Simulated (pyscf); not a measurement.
F–Mo(F)(F)(F)=S (SMILES [F][Mo]([F])([F])([F])=[S]) + H₂S (SMILES S) → F–Mo(F)(F)(F)(SH)–SH (SMILES [F][Mo]([F])([F])([F])([SH])[SH]), an addition across a multiple bond or ene-type step (singlet surface; H–S broken, H–S, Mo–S formed). Single points on ωB97X-D3(BJ)/def2-SVP structures (PySCF, gas phase). Energies in kJ/mol from the separated reactants.

Small-basis levels: PySCF, no dispersion term, spherical d functions. AM1 to PM7: differences of heats of formation from MOPAC, which are fitted to 298 K values and so differ in kind from electronic energies by zero-point and thermal terms. GFN2-xTB: tblite. Cost: rough CPU time at the saddle relative to B3LYP/6-31G*+LANL2DZ, from one job on a shared machine.

| level | barrier | reaction energy | cost |
|---|---|---|---|
| MP2/6-31G*+LANL2DZ | 234.7 | +165.1 | 0.2 |
| SVWN5/6-31G*+LANL2DZ | ? | +8.6 | 1 |
| PBE/6-31G*+LANL2DZ | ? | +60.5 | 2 |
| M06-2X/6-31G*+LANL2DZ | 193.9 | +91.3 | 3 |
| B3LYP/6-311+G**+LANL2DZ | 169.0 | +75.6 | 2 |
| PBE/def2-SVP | 111.4 | +40.0 | 2 |
| GFN2-xTB | 85.5 | -1.4 | – |
| PM6 | 91.9 | -8.0 | – |
| PM7 | 165.4 | +59.5 | – |
| ωB97M-D3(BJ)/def2-TZVP | ? | +71.9 | – |

**Question.** Fill in the missing entries.

**Answer.** 
- SVWN5/6-31G*+LANL2DZ, barrier: 81.5
- PBE/6-31G*+LANL2DZ, barrier: 137.8
- ωB97M-D3(BJ)/def2-TZVP, barrier: 173.4

Against the last row the barrier runs from -91.9 (SVWN5/6-31G*+LANL2DZ) to +61.3 kJ/mol (MP2/6-31G*+LANL2DZ). ωB97M-D3(BJ)/def2-TZVP has limits of its own. On the reactant side the descent ends in an adduct with a Mo–S contact, 6.1 kJ/mol over the separated species and 140.9 kJ/mol under the saddle at ωB97X-D3(BJ)/def2-TZVP. What is counted as formed (Mo–S) is already present as a longer contact in the reactant adduct; forming that adduct is a step of its own. At ωB97X-D3(BJ)/def2-TZVP the barrier from the zero used here is 147.0 kJ/mol. From the product side, SH• + [F–Mo(F)(F)(F)–SH]• lies, by one bond made or cut, 25.0 kJ/mol under this saddle at ωB97M-D3(BJ)/def2-TZVP. One saddle was located; it need not be the lowest between these sides. In the def2 sets elements past Kr carry core potentials, without spin-orbit coupling.
